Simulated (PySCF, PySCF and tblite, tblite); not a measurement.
# C₂H₂O₂: conformers and averaged spectra

Aim: find the conformers of C₂H₂O₂ (`O=CC=O`), weigh them, and average their properties.

Programs: PySCF 2.14.0 with density-fitted response routines of our own, and tblite 0.8.0. All values are computed, except where a source is named. Atoms count from 0 throughout.

### Step 1. The molecule as given

6 atoms, charge 0, multiplicity 1; geometry from: MMFF94s geometry.

Bonds of the start (Å): C1–C2 1.48, C1–H4 1.09, C2–H5 1.10, C2–O3 1.24, O0–C1 1.23.

### Step 2. GFN2-xTB relaxation, conformer 1

Job settings and geometry (Å):

```
{"job": {"xc": "GFN2-xTB", "basis": "xTB", "kind": "relax"}, "charge": 0, "multiplicity": 1}
O      1.262700    -0.034800     1.176000
C      0.740800     0.017600     0.058700
C     -0.737500    -0.017100    -0.068700
O     -1.255800     0.039000    -1.188900
H      1.299200     0.072300    -0.872800
H     -1.306300    -0.075100     0.874100
```

Command:

```bash
> OMP_NUM_THREADS=1 python ens_run.py task.json out
```

The driver reads the study from task.json and runs its stages one after another.

What it wrote:

```text
step      E/eV     max force
  0    -363.34847    3.165
  1    -363.32867    3.744
  2    -363.46734    0.538
  3    -363.47228    0.223
  4    -363.47636    0.266
  5    -363.47783    0.254
  6    -363.47833    0.147
  7    -363.47861    0.054
  8    -363.47877    0.055
  9    -363.47890    0.053
 10    -363.47894    0.023
 11    -363.47894    0.023
 12    -363.47894    0.025
 13    -363.47894    0.007
 14    -363.47895    0.004
 15    -363.47895    0.005
 16    -363.47895    0.004
 17    -363.47895    0.007
 18    -363.47895    0.004
 19    -363.47895    0.002
```

Gain 0.130 eV; displacement 0.03 Å root mean square.

### Step 3. DFT optimisation, start 1: PBE0-D3(BJ)/def2-SVP

Job settings and geometry (Å):

```
{"job": {"kind": "geom", "xc": "PBE0", "basis": "def2-SVP", "d3": "d3bj", "grid": 1, "maxiter": 40}, "charge": 0, "multiplicity": 1}
O      1.283123    -0.032310     1.160637
C      0.753596     0.011822     0.088039
C     -0.752488    -0.011266    -0.095137
O     -1.285613    -0.440771    -1.077016
H      1.314499     0.073449    -0.861383
H     -1.309958     0.405404     0.762437
```

What it wrote:

```text
step      E/eV     max force
  0     -6187.78481   0.5364
  1     -6187.83538   0.4738
  2     -6187.78781   2.2874
  3     -6187.84085   0.3617
  4     -6187.85428   0.1034
  5     -6187.85695   0.1749
  6     -6187.85793   0.1492
  7     -6187.85839   0.0177
```

It took 7.3 s on 1 thread of Arm Neoverse V2, shared host; peak memory 0.28 GiB.

Gain 0.074 eV; displacement 0.20 Å root mean square.

### Step 4. Shieldings, conformer 1: PBE0/pcSseg-1

Job settings and geometry (Å):

```
{"job": {"xc": "PBE0", "basis": "pcSseg-1", "kind": "nmr", "pop": true}, "charge": 0, "multiplicity": 1}
O      1.269503     0.206131     1.146982
C      0.755852     0.011529     0.080633
C     -0.754786    -0.008900    -0.088163
O     -1.268442    -0.214369    -1.152485
H      1.326812    -0.169234    -0.863917
H     -1.325781     0.181171     0.854527
```

What it wrote:

```text
coarse grid: 5584 points
cycle   1  E = -227.3135631931  dE =  6.885e-01  |g| = 9.834e-01  |ddm| = 2.204e+00
cycle   2  E = -226.6043803809  dE =  7.092e-01  |g| = 2.178e+00  |ddm| = 2.083e+00
cycle   3  E = -227.5032765138  dE = -8.989e-01  |g| = 6.276e-02  |ddm| = 1.518e+00
cycle   4  E = -227.5038052069  dE = -5.287e-04  |g| = 3.638e-02  |ddm| = 9.045e-02
cycle   5  E = -227.5041081962  dE = -3.030e-04  |g| = 6.698e-03  |ddm| = 2.876e-02
cycle   6  E = -227.5041159694  dE = -7.773e-06  |g| = 1.400e-03  |ddm| = 5.255e-03
final grid: 55576 points
cycle   7  E = -227.5488730451  dE =  1.736e-05  |g| = 1.462e-02  |ddm| = 1.341e-02
cycle   8  E = -227.5487437893  dE =  1.293e-04  |g| = 3.030e-02  |ddm| = 2.365e-02
cycle   9  E = -227.5489111552  dE = -1.674e-04  |g| = 2.556e-04  |ddm| = 1.655e-02
cycle  10  E = -227.5489111690  dE = -1.380e-08  |g| = 2.643e-05  |ddm| = 1.780e-04
cycle  11  E = -227.5489111691  dE = -1.097e-10  |g| = 1.460e-05  |ddm| = 3.884e-05
converged SCF energy = -227.5489111691

GIAO shielding tensors (ppm)
atom      isotropic    diamagn.    paramagn.     s11        s22        s33       span
  0 O     -415.247     398.041    -813.288  -1093.239   -526.164    373.663   1466.902
  1 C      -10.093     250.976    -261.069   -106.477      1.038     75.159    181.635
  2 C      -10.100     250.989    -261.089   -106.491      1.023     75.169    181.660
  3 O     -415.293     398.025    -813.318  -1093.309   -526.239    373.668   1466.978
  4 H       22.204      28.093      -5.888     21.471     22.084     23.058      1.587
  5 H       22.204      28.100      -5.896     21.470     22.084     23.058      1.588
```

It took 2.6 s on 1 thread of Arm Neoverse V2, shared host; peak memory 0.35 GiB.

This run: HOMO -7.84 eV, LUMO -3.14 eV; dipole 0.02 D.

### Step 5. Single-point energy, conformer 1: PBE0/def2-TZVP

Changed since step 4:

```diff
@@ -1,2 +1,2 @@
-{"job": {"xc": "PBE0", "basis": "pcSseg-1", "kind": "nmr", "pop": true}, "charge": 0, "multiplicity": 1}
+{"job": {"xc": "PBE0", "basis": "def2-TZVP", "kind": "sp"}, "charge": 0, "multiplicity": 1}
 O      1.269503     0.206131     1.146982
```

What it wrote:

```text
coarse grid: 5584 points
cycle   1  E = -227.4708337336  dE =  6.892e-01  |g| = 9.963e-01  |ddm| = 2.023e+00
cycle   2  E = -226.7247462808  dE =  7.461e-01  |g| = 2.236e+00  |ddm| = 1.884e+00
cycle   3  E = -227.6634515604  dE = -9.387e-01  |g| = 6.601e-02  |ddm| = 1.370e+00
cycle   4  E = -227.6640124007  dE = -5.608e-04  |g| = 4.021e-02  |ddm| = 1.060e-01
cycle   5  E = -227.6643780204  dE = -3.656e-04  |g| = 6.841e-03  |ddm| = 3.070e-02
cycle   6  E = -227.6643861211  dE = -8.101e-06  |g| = 1.419e-03  |ddm| = 5.428e-03
final grid: 55576 points
cycle   7  E = -227.6611681407  dE =  1.113e-06  |g| = 1.345e-02  |ddm| = 2.917e-02
cycle   8  E = -227.6610572425  dE =  1.109e-04  |g| = 2.811e-02  |ddm| = 1.857e-02
cycle   9  E = -227.6611997489  dE = -1.425e-04  |g| = 3.809e-04  |ddm| = 1.316e-02
cycle  10  E = -227.6611997750  dE = -2.607e-08  |g| = 9.343e-05  |ddm| = 2.990e-04
cycle  11  E = -227.6611997769  dE = -1.968e-09  |g| = 1.676e-05  |ddm| = 1.008e-04
cycle  12  E = -227.6611997770  dE = -3.990e-11  |g| = 1.077e-05  |ddm| = 1.596e-05
converged SCF energy = -227.6611997770
```

Run time: 2 s. Hardware: 1 thread of Arm Neoverse V2, shared host; peak memory 0.5 GiB.

Key values: HOMO -7.86 eV, LUMO -3.16 eV; dipole 0.02 D.

### Step 6. Boltzmann average: properties at PBE0/pcSseg-1

Job settings and geometry (Å):

```
{"job": {"study": "conf", "smiles": "O=CC=O", "search": {"seed": 4753, "n_embed": 90, "ff_keep": 14, "window": 4.0, "nmax": 5, "temps": [180, 230, 298.15, 330, 400], "t_ref": 298.15, "order": 0.0005, "geom": true}, "level": {"nmr": {"xc": "PBE0", "basis": "pcSseg-1"}, "sp": {"xc": "PBE0", "basis": "def2-TZVP"}}, "kind": "conf"}, "charge": 0, "multiplicity": 1}
O      1.269503     0.206131     1.146982
C      0.755852     0.011529     0.080633
C     -0.754786    -0.008900    -0.088163
O     -1.268442    -0.214369    -1.152485
H      1.326812    -0.169234    -0.863917
H     -1.325781     0.181171     0.854527
```

What it wrote:

```text
conformer  sym    E(xTB)   E(DFT)   G(298.15 K)  weight  dipole/D
    1     C2h     0.000    0.000    0.000   1.0000    0.020

mean shielding (ppm) by class
class atoms           180 K      230 K   298.15 K      330 K      400 K
  0 O  0,3          -415.27    -415.27    -415.27    -415.27    -415.27
  1 C  1,2          -10.097    -10.097    -10.097    -10.097    -10.097
  2 H  4,5           22.204     22.204     22.204     22.204     22.204
```

Wall time 5 s (1 thread of Arm Neoverse V2, shared host). This counts the runs that the step sums up.

The search (ETKDG and KDG, MMFF94s, GFN2-xTB) embedded 90 structures, kept 1 distinct ones after the force field and 1 after xTB; 1 was carried on (window 4.0 kcal/mol at the search's own energies). Energies: PBE0/def2-TZVP with D3(BJ).

The conformers at 298 K:

```tsv
no.	group	mirror pair	ΔE xTB	ΔE DFT	ΔG	weight (%)	μ (D)	O0–C1–C2–O3 (°)	A, B, C (GHz)
1	C2h	no	0.00	0.00	0.00	100.0	0.02	-179	56.08, 4.81, 4.43
```

Energies in kcal/mol. ΔG holds xTB vibrations and rotation, symmetry numbers and mirror pairs.

Shifts against references run at the same level (17O H2O 334.6, 13C TMS 184.4, 1H TMS 31.27 ppm of shielding), by class of atoms, at 298 K:

```tsv
atoms	environment	average
C1, C2	aldehyde carbonyl carbon	194.5
H4, H5	hydrogen on an aldehyde carbonyl carbon	9.06
O0, O3	aldehyde oxygen	749.8
```

### Step 7. Shieldings, conformer 1: PBE0/pcSseg-1 in cyclohexane

Changed since step 5:

```diff
@@ -1,2 +1,2 @@
-{"job": {"xc": "PBE0", "basis": "def2-TZVP", "kind": "sp"}, "charge": 0, "multiplicity": 1}
+{"job": {"xc": "PBE0", "basis": "pcSseg-1", "solvent": "cyclohexane", "kind": "nmr", "pop": false}, "charge": 0, "multiplicity": 1}
 O      1.269503     0.206131     1.146982
```

What it wrote:

```text
coarse grid: 5584 points
cycle   1  E = -227.3253920781  dE =  6.768e-01  |g| = 9.670e-01  |ddm| = 2.203e+00
cycle   2  E = -226.6928136888  dE =  6.326e-01  |g| = 2.078e+00  |ddm| = 1.919e+00
cycle   3  E = -227.5067738445  dE = -8.140e-01  |g| = 5.819e-02  |ddm| = 1.385e+00
cycle   4  E = -227.5072573917  dE = -4.835e-04  |g| = 3.378e-02  |ddm| = 8.360e-02
cycle   5  E = -227.5075201310  dE = -2.627e-04  |g| = 5.981e-03  |ddm| = 2.633e-02
cycle   6  E = -227.5075262381  dE = -6.107e-06  |g| = 1.263e-03  |ddm| = 4.543e-03
final grid: 55576 points
cycle   7  E = -227.5522795386  dE =  1.528e-05  |g| = 1.417e-02  |ddm| = 1.311e-02
cycle   8  E = -227.5521656820  dE =  1.139e-04  |g| = 2.871e-02  |ddm| = 2.228e-02
cycle   9  E = -227.5523153497  dE = -1.497e-04  |g| = 2.023e-04  |ddm| = 1.537e-02
cycle  10  E = -227.5523153581  dE = -8.434e-09  |g| = 2.908e-05  |ddm| = 1.358e-04
cycle  11  E = -227.5523153583  dE = -1.535e-10  |g| = 1.134e-05  |ddm| = 3.685e-05
converged SCF energy = -227.5523153583

GIAO shielding tensors (ppm)
atom      isotropic    diamagn.    paramagn.     s11        s22        s33       span
  0 O     -397.469     398.545    -796.014  -1058.210   -509.631    375.435   1433.645
  1 C      -11.637     250.815    -262.452   -106.575     -4.438     76.102    182.677
  2 C      -11.644     250.828    -262.472   -106.590     -4.454     76.112    182.703
  3 O     -397.521     398.529    -796.050  -1058.295   -509.708    375.440   1433.735
  4 H       22.182      27.922      -5.740     21.413     21.929     23.203      1.789
  5 H       22.181      27.930      -5.748     21.412     21.928     23.203      1.790
```

Run time: 1.9 s. Hardware: 1 thread of Arm Neoverse V2, shared host; peak memory 0.37 GiB.

Key values: HOMO -7.74 eV, LUMO -3.02 eV; dipole 0.02 D.

### Step 8. Single-point energy, conformer 1: PBE0/def2-TZVP in cyclohexane

Job settings and geometry (Å):

```
{"job": {"xc": "PBE0", "basis": "def2-TZVP", "solvent": "cyclohexane", "kind": "sp"}, "charge": 0, "multiplicity": 1}
O      1.269503     0.206131     1.146982
C      0.755852     0.011529     0.080633
C     -0.754786    -0.008900    -0.088163
O     -1.268442    -0.214369    -1.152485
H      1.326812    -0.169234    -0.863917
H     -1.325781     0.181171     0.854527
```

What it wrote:

```text
coarse grid: 5584 points
cycle   1  E = -227.4821982206  dE =  6.779e-01  |g| = 9.804e-01  |ddm| = 2.023e+00
cycle   2  E = -226.8129342674  dE =  6.693e-01  |g| = 2.138e+00  |ddm| = 1.745e+00
cycle   3  E = -227.6668264679  dE = -8.539e-01  |g| = 6.111e-02  |ddm| = 1.262e+00
cycle   4  E = -227.6673335953  dE = -5.071e-04  |g| = 3.737e-02  |ddm| = 9.722e-02
cycle   5  E = -227.6676496396  dE = -3.160e-04  |g| = 6.188e-03  |ddm| = 2.778e-02
cycle   6  E = -227.6676561857  dE = -6.546e-06  |g| = 1.295e-03  |ddm| = 4.796e-03
final grid: 55576 points
cycle   7  E = -227.6644323828  dE = -5.964e-07  |g| = 1.304e-02  |ddm| = 2.899e-02
cycle   8  E = -227.6643343911  dE =  9.799e-05  |g| = 2.666e-02  |ddm| = 1.767e-02
cycle   9  E = -227.6644621135  dE = -1.277e-04  |g| = 3.388e-04  |ddm| = 1.235e-02
cycle  10  E = -227.6644621329  dE = -1.945e-08  |g| = 9.665e-05  |ddm| = 2.705e-04
cycle  11  E = -227.6644621351  dE = -2.133e-09  |g| = 1.301e-05  |ddm| = 9.736e-05
cycle  12  E = -227.6644621351  dE = -3.649e-11  |g| = 2.948e-06  |ddm| = 1.081e-05
converged SCF energy = -227.6644621351
```

It took 2.2 s on 1 thread of Arm Neoverse V2, shared host; peak memory 0.51 GiB.

Key values: HOMO -7.77 eV, LUMO -3.05 eV; dipole 0.02 D.

### Step 9. Boltzmann average: properties at PBE0/pcSseg-1 in cyclohexane

Job settings and geometry (Å):

```
{"job": {"study": "conf", "smiles": "O=CC=O", "search": {"seed": 4753, "n_embed": 90, "ff_keep": 14, "window": 4.0, "nmax": 5, "temps": [180, 230, 298.15, 330, 400], "t_ref": 298.15, "order": 0.0005, "geom": true}, "level": {"nmr": {"xc": "PBE0", "basis": "pcSseg-1", "solvent": "cyclohexane"}, "sp": {"xc": "PBE0", "basis": "def2-TZVP", "solvent": "cyclohexane"}}, "kind": "conf"}, "charge": 0, "multiplicity": 1}
O      1.269503     0.206131     1.146982
C      0.755852     0.011529     0.080633
C     -0.754786    -0.008900    -0.088163
O     -1.268442    -0.214369    -1.152485
H      1.326812    -0.169234    -0.863917
H     -1.325781     0.181171     0.854527
```

What it wrote:

```text
conformer  sym    E(xTB)   E(DFT)   G(298.15 K)  weight  dipole/D
    1     C2h     0.000    0.000    0.000   1.0000    0.022

mean shielding (ppm) by class
class atoms           180 K      230 K   298.15 K      330 K      400 K
  0 O  0,3         -397.495   -397.495   -397.495   -397.495   -397.495
  1 C  1,2           -11.64     -11.64     -11.64     -11.64     -11.64
  2 H  4,5           22.181     22.181     22.181     22.181     22.181
```

Run time: 4.2 s. Hardware: 1 thread of Arm Neoverse V2, shared host. This counts the runs that the step sums up.

Against the first level, at 298 K (shifts, ppm; largest changes first):

```tsv
atoms	PBE0/pcSseg-1	PBE0/pcSseg-1 in cyclohexane	change
O0, O3	749.8	735.8	-14.0
C1, C2	194.5	196.5	+2.0
H4, H5	9.06	9.08	+0.01
```

Weights: from PBE0/def2-TZVP energies 1: 100 %; from PBE0/def2-TZVP in cyclohexane energies 1: 100 % (with a dispersion term where the level has one and the same thermal terms, so they don't follow from the SCF energies alone). Times: 5 s and 4.2 s.

### Step 10. Shieldings, conformer 1: PBE0/pcSseg-1 in chloroform

Job settings and geometry (Å):

```
{"job": {"xc": "PBE0", "basis": "pcSseg-1", "solvent": "chloroform", "kind": "nmr", "pop": false}, "charge": 0, "multiplicity": 1}
O      1.269503     0.206131     1.146982
C      0.755852     0.011529     0.080633
C     -0.754786    -0.008900    -0.088163
O     -1.268442    -0.214369    -1.152485
H      1.326812    -0.169234    -0.863917
H     -1.325781     0.181171     0.854527
```

What it wrote:

```text
coarse grid: 5584 points
cycle   1  E = -227.3341734962  dE =  6.680e-01  |g| = 9.552e-01  |ddm| = 2.203e+00
cycle   2  E = -226.7529807704  dE =  5.812e-01  |g| = 2.008e+00  |ddm| = 1.810e+00
cycle   3  E = -227.5095541774  dE = -7.566e-01  |g| = 5.488e-02  |ddm| = 1.299e+00
cycle   4  E = -227.5100087962  dE = -4.546e-04  |g| = 3.173e-02  |ddm| = 7.886e-02
cycle   5  E = -227.5102414968  dE = -2.327e-04  |g| = 5.465e-03  |ddm| = 2.451e-02
cycle   6  E = -227.5102465506  dE = -5.054e-06  |g| = 1.163e-03  |ddm| = 4.087e-03
final grid: 55576 points
cycle   7  E = -227.5549971427  dE =  1.384e-05  |g| = 1.385e-02  |ddm| = 1.291e-02
cycle   8  E = -227.5548935566  dE =  1.036e-04  |g| = 2.759e-02  |ddm| = 2.134e-02
cycle   9  E = -227.5550313559  dE = -1.378e-04  |g| = 1.673e-04  |ddm| = 1.456e-02
cycle  10  E = -227.5550313615  dE = -5.669e-09  |g| = 3.398e-05  |ddm| = 1.186e-04
cycle  11  E = -227.5550313617  dE = -2.193e-10  |g| = 1.159e-05  |ddm| = 3.859e-05
converged SCF energy = -227.5550313617

GIAO shielding tensors (ppm)
atom      isotropic    diamagn.    paramagn.     s11        s22        s33       span
  0 O     -383.218     398.946    -782.164  -1029.967   -496.389    376.701   1406.668
  1 C      -12.829     250.682    -263.511   -106.705     -8.587     76.805    183.511
  2 C      -12.836     250.696    -263.532   -106.720     -8.604     76.815    183.535
  3 O     -383.272     398.930    -782.202  -1030.056   -496.466    376.706   1406.762
  4 H       22.163      27.789      -5.626     21.371     21.807     23.312      1.941
  5 H       22.163      27.797      -5.634     21.370     21.806     23.312      1.942
```

Run time: 2 s. Hardware: 1 thread of Arm Neoverse V2, shared host; peak memory 0.37 GiB.

This run: HOMO -7.68 eV, LUMO -2.94 eV; dipole 0.02 D.

### Step 11. Single-point energy, conformer 1: PBE0/def2-TZVP in chloroform

Job settings and geometry (Å):

```
{"job": {"xc": "PBE0", "basis": "def2-TZVP", "solvent": "chloroform", "kind": "sp"}, "charge": 0, "multiplicity": 1}
O      1.269503     0.206131     1.146982
C      0.755852     0.011529     0.080633
C     -0.754786    -0.008900    -0.088163
O     -1.268442    -0.214369    -1.152485
H      1.326812    -0.169234    -0.863917
H     -1.325781     0.181171     0.854527
```

What it wrote:

```text
coarse grid: 5584 points
cycle   1  E = -227.4906366670  dE =  6.696e-01  |g| = 9.690e-01  |ddm| = 2.022e+00
cycle   2  E = -226.8727741245  dE =  6.179e-01  |g| = 2.070e+00  |ddm| = 1.660e+00
cycle   3  E = -227.6695218797  dE = -7.967e-01  |g| = 5.741e-02  |ddm| = 1.198e+00
cycle   4  E = -227.6699910422  dE = -4.692e-04  |g| = 3.515e-02  |ddm| = 9.116e-02
cycle   5  E = -227.6702706588  dE = -2.796e-04  |g| = 5.724e-03  |ddm| = 2.573e-02
cycle   6  E = -227.6702762206  dE = -5.562e-06  |g| = 1.207e-03  |ddm| = 4.419e-03
final grid: 55576 points
cycle   7  E = -227.6670479470  dE = -1.762e-06  |g| = 1.276e-02  |ddm| = 2.888e-02
cycle   8  E = -227.6669585105  dE =  8.944e-05  |g| = 2.566e-02  |ddm| = 1.706e-02
cycle   9  E = -227.6670763897  dE = -1.179e-04  |g| = 3.134e-04  |ddm| = 1.181e-02
cycle  10  E = -227.6670764056  dE = -1.598e-08  |g| = 1.002e-04  |ddm| = 2.628e-04
cycle  11  E = -227.6670764079  dE = -2.305e-09  |g| = 1.177e-05  |ddm| = 9.686e-05
cycle  12  E = -227.6670764080  dE = -3.013e-11  |g| = 1.948e-06  |ddm| = 9.776e-06
converged SCF energy = -227.6670764080
```

It took 2.2 s on 1 thread of Arm Neoverse V2, shared host; peak memory 0.51 GiB.

This run: HOMO -7.71 eV, LUMO -2.98 eV; dipole 0.02 D.

### Step 12. The ensemble: properties at PBE0/pcSseg-1 in chloroform

Job settings and geometry (Å):

```
{"job": {"study": "conf", "smiles": "O=CC=O", "search": {"seed": 4753, "n_embed": 90, "ff_keep": 14, "window": 4.0, "nmax": 5, "temps": [180, 230, 298.15, 330, 400], "t_ref": 298.15, "order": 0.0005, "geom": true}, "level": {"nmr": {"xc": "PBE0", "basis": "pcSseg-1", "solvent": "chloroform"}, "sp": {"xc": "PBE0", "basis": "def2-TZVP", "solvent": "chloroform"}}, "kind": "conf"}, "charge": 0, "multiplicity": 1}
O      1.269503     0.206131     1.146982
C      0.755852     0.011529     0.080633
C     -0.754786    -0.008900    -0.088163
O     -1.268442    -0.214369    -1.152485
H      1.326812    -0.169234    -0.863917
H     -1.325781     0.181171     0.854527
```

What it wrote:

```text
conformer  sym    E(xTB)   E(DFT)   G(298.15 K)  weight  dipole/D
    1     C2h     0.000    0.000    0.000   1.0000    0.024

mean shielding (ppm) by class
class atoms           180 K      230 K   298.15 K      330 K      400 K
  0 O  0,3         -383.245   -383.245   -383.245   -383.245   -383.245
  1 C  1,2          -12.833    -12.833    -12.833    -12.833    -12.833
  2 H  4,5           22.163     22.163     22.163     22.163     22.163
```

Run time: 4.2 s. Hardware: 1 thread of Arm Neoverse V2, shared host. This counts the runs that the step sums up.

Against the first level, at 298 K (shifts, ppm; largest changes first):

```tsv
atoms	PBE0/pcSseg-1	PBE0/pcSseg-1 in chloroform	change
O0, O3	749.8	724.2	-25.6
C1, C2	194.5	198.0	+3.5
H4, H5	9.06	9.08	+0.02
```

Weights: from PBE0/def2-TZVP energies 1: 100 %; from PBE0/def2-TZVP in chloroform energies 1: 100 % (with a dispersion term where the level has one and the same thermal terms, so they don't follow from the SCF energies alone). Times: 5 s and 4.2 s.

### Step 13. Shieldings, conformer 1: PBE0/pcSseg-1 in acetone

Job settings and geometry (Å):

```
{"job": {"xc": "PBE0", "basis": "pcSseg-1", "solvent": "acetone", "kind": "nmr", "pop": false}, "charge": 0, "multiplicity": 1}
O      1.269503     0.206131     1.146982
C      0.755852     0.011529     0.080633
C     -0.754786    -0.008900    -0.088163
O     -1.268442    -0.214369    -1.152485
H      1.326812    -0.169234    -0.863917
H     -1.325781     0.181171     0.854527
```

What it wrote:

```text
coarse grid: 5584 points
cycle   1  E = -227.3402252093  dE =  6.620e-01  |g| = 9.473e-01  |ddm| = 2.203e+00
cycle   2  E = -226.7920329723  dE =  5.482e-01  |g| = 1.961e+00  |ddm| = 1.740e+00
cycle   3  E = -227.5115678318  dE = -7.195e-01  |g| = 5.266e-02  |ddm| = 1.245e+00
cycle   4  E = -227.5120048508  dE = -4.370e-04  |g| = 3.027e-02  |ddm| = 7.580e-02
cycle   5  E = -227.5122171880  dE = -2.123e-04  |g| = 5.105e-03  |ddm| = 2.328e-02
cycle   6  E = -227.5122215790  dE = -4.391e-06  |g| = 1.092e-03  |ddm| = 3.808e-03
final grid: 55576 points
cycle   7  E = -227.5569704581  dE =  1.288e-05  |g| = 1.362e-02  |ddm| = 1.278e-02
cycle   8  E = -227.5568735478  dE =  9.691e-05  |g| = 2.684e-02  |ddm| = 2.070e-02
cycle   9  E = -227.5570035795  dE = -1.300e-04  |g| = 1.466e-04  |ddm| = 1.403e-02
cycle  10  E = -227.5570035838  dE = -4.307e-09  |g| = 3.865e-05  |ddm| = 1.146e-04
cycle  11  E = -227.5570035841  dE = -2.984e-10  |g| = 1.168e-05  |ddm| = 4.085e-05
converged SCF energy = -227.5570035841

GIAO shielding tensors (ppm)
atom      isotropic    diamagn.    paramagn.     s11        s22        s33       span
  0 O     -372.832     399.236    -772.068  -1009.293   -486.745    377.541   1386.834
  1 C      -13.670     250.584    -264.253   -106.827    -11.470     77.288    184.115
  2 C      -13.677     250.598    -264.274   -106.841    -11.486     77.298    184.139
  3 O     -372.888     399.220    -772.108  -1009.386   -486.823    377.545   1386.932
  4 H       22.150      27.696      -5.545     21.342     21.719     23.389      2.046
  5 H       22.150      27.703      -5.554     21.341     21.719     23.389      2.047
```

It took 2 s on 1 thread of Arm Neoverse V2, shared host; peak memory 0.37 GiB.

This run: HOMO -7.64 eV, LUMO -2.88 eV; dipole 0.03 D.

(Part 1 of 2 ends here.)
